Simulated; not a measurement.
Input (B3LYP/def2-TZVPD):

Input:
```yaml
crystal:
  periodic: [false, false, false]
  atoms:
    - {symbol: In, position_ang: [0.00000000, 0.00000000, 0.00000000]}
basis:
  gaussian:
    orbitals: def2-TZVPD
hamiltonian:
  xc: {name: B3LYP}
total_charge: 1
scf: {lower_state_search: full}
```

End of the output:

```
integrals: 0.01 GiB planned
454 factors; their error is unknown
mean field: 0.12 GiB planned
mean field evaluation 1: about -5169.4664 eV, gradient 6.9e0 eV
mean field evaluation 2: about -5169.4994 eV, gradient 6.8e0 eV
mean field evaluation 4: about -5169.5587 eV, gradient 2.8e-3 eV
mean field evaluation 8: about -5169.6010 eV, gradient 1.7e-4 eV
mean field -5169.60100060 eV, -189.9793326908 hartree, gradient 6.4e-6 eV, S^2 0.000000; 0 other end points of the search recorded, 0 dependent functions left out
reference -5169.60114823 eV, -189.9793381158 hartree; 10, 10 occupied and 46, 46 virtual orbitals, 454 factors
Total energy: -5169.60114823 eV, -189.9793381158 hartree
```
